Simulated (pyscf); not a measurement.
**Hydrogen abstraction: `[NH]=[Si][F]` [doublet] + `[H][H]` -> `[NH2][Si][F]` [singlet] + `[H]` [doublet]**

Gas phase, doublet surface, charge 0. Bonds broken: H3–H5. Bonds formed: N1–H3. PySCF, gas phase, ωB97X-D3(BJ)/def2-SVP geometries.

Transition state (Å):

```xyz
6

N      0.2639    -0.2173    -0.0536
Si     0.2554     1.0032     1.1097
H      1.2708    -1.1481    -0.1539
H     -0.4115    -0.4357    -0.7851
H      1.8548    -1.7844    -0.3009
F      1.6487     0.7228     1.9225
```

One imaginary mode, 1247i cm⁻¹; descent along it reached the two sides named.

```tsv
bond	change	reactant side (Å)	saddle	product side
H3–H5	breaks	0.762	0.876	3.0
N1–H3	forms	2.558	1.375	1.018
```

Electronic energies relative to the separated reactants (kcal/mol):

```json
[
 {"level": "ωB97X-D3(BJ)/def2-TZVP", "barrier": "11.3", "reaction energy": "-5.7", "reverse barrier": "17.0"},
 {"level": "PBE/def2-TZVP", "barrier": "7.0", "reaction energy": "+0.2", "reverse barrier": "6.8"},
 {"level": "r²SCAN/def2-TZVP", "barrier": "9.2", "reaction energy": "+2.4", "reverse barrier": "6.7"},
 {"level": "B3LYP-D3(BJ)/def2-TZVP", "barrier": "8.8", "reaction energy": "+0.2", "reverse barrier": "8.6"},
 {"level": "PBE0-D3(BJ)/def2-TZVP", "barrier": "8.3", "reaction energy": "-4.6", "reverse barrier": "12.9"},
 {"level": "M06-2X/def2-TZVP", "barrier": "12.0", "reaction energy": "-5.5", "reverse barrier": "17.5"},
 {"level": "ωB97M-D3(BJ)/def2-TZVP", "barrier": "10.4", "reaction energy": "-6.5", "reverse barrier": "16.9"},
 {"level": "HF/def2-TZVP", "barrier": "16.9", "reaction energy": "-12.8", "reverse barrier": "29.7"}
]
```

With ωB97M-D3(BJ)/def2-TZVP energies and thermal terms (ideal gas, 1 atm, RRHO with modes under 100 cm⁻¹ raised to 100, one conformer, R ln 2 for chiral ones without a mode under 150 cm⁻¹), in kcal/mol:

```
T (K)  ΔH‡   ΔG‡    ΔH    ΔG
-----  ---  ----  ----  ----
298    9.3  17.0  -5.1  -3.8
600    9.0  25.0  -5.1  -2.4
900    9.1  33.0  -4.9  -1.0
1200   9.5  41.0  -4.4  +0.2
```

One saddle was located; it need not be the lowest between these sides. The angle at the transferred H is 173°.
